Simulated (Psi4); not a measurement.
Intended: H$_{3}$Si, charge -1, singlet, at the geometry of the source list (a gas-phase anion, which may not be bound at this level), MP2/6-31G run with Psi4 1.11.

Psi4 was given this input:
```
memory 2 GB

molecule mol {
-1 1
Sl    0.21403400    0.21403400    0.21403400
H    -0.64210100   -0.64210100    1.07016900
H    -0.64210100    1.07016900   -0.64210100
H     1.07016900   -0.64210100   -0.64210100
}

set {
  basis 6-31g
  reference rhf
}

energy('mp2')
print_variables()
```

What the program printed (banner, timings and long lists left out):

```
Traceback (most recent call last):
  File "psi4", line 375, in <module>
  File "<string>", line 15, in <module>
  File "site-packages/psi4/driver/molutil.py", line 285, in geometry
  File "site-packages/qcelemental/molparse/from_string.py", line 277, in from_string
  File "site-packages/qcelemental/molparse/from_arrays.py", line 97, in from_input_arrays
  File "site-packages/qcelemental/molparse/from_arrays.py", line 356, in from_arrays
  File "site-packages/qcelemental/molparse/from_arrays.py", line 678, in validate_and_fill_nuclei
  File "site-packages/qcelemental/molparse/nucleus.py", line 301, in reconcile_nucleus
  File "site-packages/qcelemental/molparse/nucleus.py", line 167, in offer_element_symbol
  File "site-packages/qcelemental/periodic_table.py", line 185, in to_Z
  File "site-packages/qcelemental/periodic_table.py", line 93, in _resolve_atom_to_key
  File "site-packages/qcelemental/periodic_table.py", line 84, in resolve_eliso

qcelemental.exceptions.NotAnElementError: Sl

Printing out the relevant lines from the Psithon --> Python processed input file:
    from psi4.driver.wrapper_database import database, db, DB_RGT, DB_RXN
    from psi4.driver.wrapper_autofrag import auto_fragments
    psi4_io = core.IOManager.shared_object()
    core.set_memory_bytes(2000000000)

--> mol = geometry("""
    -1 1
    Sl    0.21403400    0.21403400    0.21403400
    H    -0.64210100   -0.64210100    1.07016900
    H    -0.64210100    1.07016900   -0.64210100
    H     1.07016900   -0.64210100   -0.64210100

!--------------------------------!
!                                !
!  Sl                            !
!                                !
!--------------------------------!
```

**Question.** Diagnose this run.

**Answer.** The element symbol of atom 1 was typed as Sl. The program stops before any SCF cycle: `qcelemental.exceptions.NotAnElementError: Sl`. Mend: type Si.
```diff
 -1 1
-Sl    0.21403400    0.21403400    0.21403400
-H    -0.64210100   -0.64210100    1.07016900
-H    -0.64210100    1.07016900   -0.64210100
-H     1.07016900   -0.64210100   -0.64210100
+Si    0.214034    0.214034    0.214034
+H    -0.642101   -0.642101    1.070169
+H    -0.642101    1.070169   -0.642101
+H     1.070169   -0.642101   -0.642101
 }
```
The mended run converges to -290.61652 Eh.
